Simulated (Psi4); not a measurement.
**HSE06/aug-cc-pVTZ run of OH− (hydroxide)**

What is the vertical ionisation energy of OH− (hydroxide) at HSE06/aug-cc-pVTZ? 

The results are computed with Psi4 1.11.

1 further run of the same task is left out (set aside as unsound or not needed).

### Step 1. The structure to begin with

OH−: 2 atoms, total charge -1, spin state singlet. SMILES: `[OH-]`. The shape is that of a PBE0-D4/def2-TZVPD optimisation.

Bond lengths: O1–H2 0.964 Å.

### Step 2. The energy at HSE06/aug-cc-pVTZ

The input, job.inp:

```
memory 1.6 GB

molecule m {
  -1 1
  O
  H 1 r2

  r2 = 0.963549
  symmetry c1
}

set globals {
  basis aug-cc-pVTZ
  reference rks
  puream true
  e_convergence 1e-09
  d_convergence 1e-08
  scf_type pk
  dft_radial_points 99
  dft_spherical_points 590
}

E, wfn = energy("hse06", return_wfn=True)
oeprop(wfn, "DIPOLE", "LOWDIN_CHARGES", "QUADRUPOLE", title="HSE06")
print_variables()
```

Run with:

```bash
$ psi4 -n 1 job.inp job.out
```

job.out:

```text
[...]
  Running in c1 symmetry.
[...]
  Nuclear repulsion =    4.393567618626557
[...]
  Multiplicity = 1
[...]
  Nalpha       = 5
  Nbeta        = 5
[...]
    Number of basis functions: 69
[...]
   @RKS iter   1:   -75.39858626267231   -1.34715e-01   1.35356e-02 DIIS/ADIIS
[...]
   @RKS iter  10:   -75.75198719280498   -1.61720e-11   3.00897e-09 DIIS
[...]
    Orbital Energies [Eh]
    ---------------------
    Doubly Occupied:
       1A    -18.836023     2A     -0.604005     3A     -0.092881
       4A      0.045396     5A      0.045396
[...]
  @RKS Final Energy:   -75.75198719280498
   => Energetics <=
    Nuclear Repulsion Energy =              4.3935676186265571
    One-Electron Energy =                -116.3532049586817578
    Two-Electron Energy =                  43.2276620434915557
    DFT Exchange-Correlation Energy =      -7.0200118962413249
    Empirical Dispersion Energy =           0.0000000000000000
    VV10 Nonlocal Energy =                  0.0000000000000000
    Total Energy =                        -75.7519871928049611
[...]
 Multipole Moments:
 ------------------------------------------------------------------------------------
     Multipole            Electronic (a.u.)      Nuclear  (a.u.)        Total (a.u.)
 ------------------------------------------------------------------------------------
 L = 1.  Multiply by 2.5417464519 to convert [e a0] to [Debye]
 Dipole X            :          0.0000000            0.0000000            0.0000000
 Dipole Y            :         -0.0000000            0.0000000           -0.0000000
 Dipole Z            :         -0.3990537            0.8494810            0.4504273
 Magnitude           :                                                    0.4504273
 L = 2.  Multiply by 1.3450342976 to convert [e a0^2] to [Debye ang]
 Quadrupole XX       :         -8.0346730            0.0000000           -8.0346730
 Quadrupole XY       :         -0.0000000            0.0000000           -0.0000000
[...]
```

It took 21 s on 1 thread of Intel Xeon Platinum 8175M at 2.50GHz (Skylake/Cascade Lake), shared host; peak memory 0.52 GiB.

### Step 3. Doublet neutral OH, same level

The input, ho.inp:

```
memory 1600 mb

molecule geom {
  0 2
  O
  H 1 0.963549
  symmetry c1
  no_reorient
  no_com
}

set {
  reference uks
  puream true
  e_convergence 1e-09
  d_convergence 1e-08
  scf_type pk
  dft_radial_points 99
  dft_spherical_points 590
  maxiter 200
}

result, w = energy('hse06/aug-cc-pVTZ', return_wfn=True)
print_variables()
```

Run with:

```bash
$ psi4 ho.inp ho.out -n 1
```

ho.out:

```text
[...]
  Running in c1 symmetry.
[...]
  Nuclear repulsion =    4.393567618626557
[...]
  Multiplicity = 2
[...]
  Nalpha       = 5
  Nbeta        = 4
[...]
    Number of basis functions: 69
[...]
   @UKS iter   1:   -75.64351863898719   -3.79647e-01   5.36132e-03 DIIS/ADIIS
[...]
   @UKS iter  10:   -75.69313221295616   -1.39266e-12   1.25038e-09 DIIS
[...]
   @S^2 Observed:                7.528625500E-01
[...]
    Orbital Energies [Eh]
    ---------------------
    Alpha Occupied:
       1A    -19.271878     2A     -1.041029     3A     -0.485740
       4A     -0.429979     5A     -0.351178
    Alpha Virtual:
       6A     -0.017688     7A      0.077194     8A      0.090507
       9A      0.098630    10A      0.112264    11A      0.181246
      12A      0.197839    13A      0.202451    14A      0.322116
      15A      0.490140    16A      0.494938    17A      0.506857
      18A      0.586301    19A      0.598974    20A      0.690409
      21A      0.718316    22A      0.736917    23A      0.762763
      24A      0.812191    25A      0.812799    26A      0.835592
[...]
  @UKS Final Energy:   -75.69313221295616
   => Energetics <=
    Nuclear Repulsion Energy =              4.3935676186265571
    One-Electron Energy =                -112.6898091490496654
    Two-Electron Energy =                  39.4229735331458571
    DFT Exchange-Correlation Energy =      -6.8198642156789111
    Empirical Dispersion Energy =           0.0000000000000000
    VV10 Nonlocal Energy =                  0.0000000000000000
    Total Energy =                        -75.6931322129561579
[...]
 Multipole Moments:
 ------------------------------------------------------------------------------------
     Multipole            Electronic (a.u.)      Nuclear  (a.u.)        Total (a.u.)
 ------------------------------------------------------------------------------------
 L = 1.  Multiply by 2.5417464519 to convert [e a0] to [Debye]
 Dipole X            :         -0.0000000            0.0000000           -0.0000000
 Dipole Y            :         -0.0000000            0.0000000           -0.0000000
 Dipole Z            :         -0.2011294            0.8494810            0.6483516
 Magnitude           :                                                    0.6483516
[...]
```

Wall time 24 s (1 thread of Intel Xeon Platinum 8175M at 2.50GHz (Skylake/Cascade Lake), shared host); peak memory 0.52 GiB.

### Step 4. What came out

At HSE06/aug-cc-pVTZ:

| quantity | value |
| --- | --- |
| singlet OH−: total energy | -75.75199 Eh |
| singlet OH−: HOMO energy | 1.24 eV |
| singlet OH−: LUMO energy | 3.82 eV |
| singlet OH−: HOMO–LUMO gap (to an unbound level, set by the basis) | 2.59 eV |
| doublet neutral OH: total energy | -75.69313 Eh |
| doublet neutral OH: dipole moment | 1.65 D |
| doublet neutral OH: HOMO energy (highest over α and β) | -8.85 eV |
| doublet neutral OH: LUMO energy (lowest over α and β) | -4.71 eV |
| doublet neutral OH: ⟨S²⟩ | 0.753 |
| vertical detachment energy (to the doublet neutral) | 1.602 eV |

The vertical ionisation energy comes to 1.60 eV (37 kcal/mol). −ε(HOMO) before ionisation, -1.24 eV, is 2.84 eV below this ionisation energy. The HOMO (singlet OH−) lies at positive energy, 1.24 eV; only total energies tell whether the electron is bound.
